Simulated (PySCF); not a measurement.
Gas-phase reaction: 2 CH3CHO (ethanal) + C4H8 (1-butene) = 2 C2H2 (acetylene) + 2 CH3OCH3

Energies from PySCF, thermal terms from the rigid-rotor harmonic-oscillator model, ideal gas at 1 bar. 'Table' is the NASA 1993 thermochemical table (part measured, part estimated). † marks an energy on the PBE0/def2-TZVP geometry and frequencies; other levels use their own. All species are closed-shell singlets.

PBE/def2-SVP gives ΔH°(298 K) = 489.7 kJ.

Problem. What does r2SCAN/def2-TZVP† give, and where does the table lie?

Solution. r2SCAN/def2-TZVP†: 459.4 kJ. Table: 421.1 kJ.
